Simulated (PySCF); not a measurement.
Screening by computed properties: pick the candidate that meets the target.

All species are isolated and taken at one optimised geometry, non-relativistic unless stated; the electronic structure was computed with PySCF and density fitting.

Dipoles, sizes and rotational constants follow the conformer. The torsions of the flexible species, by atom-mapped SMILES:
- `[CH3:1][PH:2][CH:3]([CH3:4])[CH3:5]`: C1–P2–C3–C4 75°
- `[CH2:1]=[CH:2][C:3](=[S:4])[N:5]([CH3:6])[CH3:7]`: C1–C2–C3–S4 -26°, C2–C3–N5–C6 172°
- `[CH3:1][NH:2][Si@@H:3]([F:4])[C@H:5]([CH3:6])[SiH3:7]`: C1–N2–Si3–F4 50°, N2–Si3–C5–C6 70°
- `[CH3:1][CH2:2][S:3][CH2:4][CH2:5][C:6]#[N:7]`: C1–C2–S3–C4 68°, C2–S3–C4–C5 -102°, S3–C4–C5–C6 177°
- `[CH3:1][C:2]([CH3:3])([CH3:4])[PH2:5]`: H–P5–C2–C1 -46°, H–P5–C2–C1 46°

Question: Wanted: lowest triplet excitation (Tamm–Dancoff) between 4.7 eV and 5 eV (TDA CAM-B3LYP/def2-SVPD) and HOMO energy below -8.7 eV (CAM-B3LYP/def2-SVPD), at GFN2-xTB geometries. Which candidate meets both?
A. `CC1=NN([SiH3])N=C1`
B. `C=CC(=S)N(C)C`
C. `CPC(C)C`
D. `C(/C)=C\C`
E. `C1CCC1`
F. `CC1CC1`
G. `CC1=C([SiH3])N=NN1`

Answer: A. Computed values:
```csv
species,lowest triplet excitation (Tamm–Dancoff),HOMO energy
C=CC(=S)N(C)C,2.50 eV,-7.09 eV
C(/C)=C\C,4.45 eV,-8.27 eV
CC1=C([SiH3])N=NN1,4.56 eV,-8.67 eV
CC1=NN([SiH3])N=C1,4.76 eV,-8.79 eV
CPC(C)C,5.36 eV,-8.08 eV
CC1CC1,7.70 eV,-9.34 eV
C1CCC1,8.09 eV,-9.94 eV
```

Question: Wanted: smallest rotational constant above 1.7 GHz (GFN2-xTB) and dipole moment above 3 D (CAM-B3LYP/def2-SVPD), at GFN2-xTB geometries. Which candidate meets both?
A. `CN[Si@@H](F)[C@H](C)[SiH3]`
B. `CC1CC1`
C. `CC(PC)C`
D. `C=P(C)(C)C`
E. `Cc1cnn([SiH3])n1`
F. `Cc1ncnn1[SiH3]`

Answer: D. Computed values:
```csv
species,smallest rotational constant,dipole moment
CN[Si@@H](F)[C@H](C)[SiH3],1.020 GHz,2.46 D
Cc1cnn([SiH3])n1,1.182 GHz,0.46 D
Cc1ncnn1[SiH3],1.376 GHz,3.15 D
CC(PC)C,2.074 GHz,1.30 D
C=P(C)(C)C,3.179 GHz,3.53 D
CC1CC1,5.627 GHz,0.13 D
```

Question: Wanted: HOMO–LUMO gap above 9.6 eV (CAM-B3LYP/def2-SVPD) and static isotropic polarisability below 50 au (CAM-B3LYP/def2-SVPD), at GFN2-xTB geometries. Which candidate meets both?
A. `CCSCCC#N`
B. `CC1CC1`
C. `C/C=C/C`
D. `CPC(C)C`

Answer: B. Computed values:
```
 species  HOMO–LUMO gap  static isotropic polarisability
CCSCCC#N        9.03 eV                          84.8 au
 CPC(C)C        9.33 eV                          76.4 au
 C/C=C/C        9.92 eV                          51.4 au
  CC1CC1       10.95 eV                          47.0 au
```

Question: Wanted: lowest singlet excitation between 6.7 eV and 7.4 eV (TDDFT CAM-B3LYP/def2-SVPD) and electronic spatial extent ⟨r²⟩ about the centre of nuclear charge below 640 bohr² (CAM-B3LYP/def2-SVPD), at GFN2-xTB geometries. Which candidate meets both?
A. `Cc1cnn([SiH3])n1`
B. `C/C=C/C`
C. `CC1CC1`
D. `n1nc(c([nH]1)C)[SiH3]`
E. `CC(C)(C)P`
F. `CPC(C)C`
G. `C1CCC1`

Answer: B. Computed values:
| species | lowest singlet excitation | electronic spatial extent ⟨r²⟩ about the centre of nuclear charge |
| --- | --- | --- |
| n1nc(c([nH]1)C)[SiH3] | 5.68 eV | 940 bohr² |
| Cc1cnn([SiH3])n1 | 6.21 eV | 1006 bohr² |
| CPC(C)C | 6.36 eV | 678 bohr² |
| CC(C)(C)P | 6.49 eV | 608 bohr² |
| C/C=C/C | 6.88 eV | 395 bohr² |
| CC1CC1 | 7.86 eV | 297 bohr² |
| C1CCC1 | 8.30 eV | 268 bohr² |

Time and hardware: 12 timed runs behind this (TDDFT CAM-B3LYP/def2-SVPD; inputs of 12 to 19 atoms) needed 10 to 99 s of wall time each (median 34 s), on one thread of various Arm Neoverse processors (where recorded). Some hosts were shared, so the times are rough.
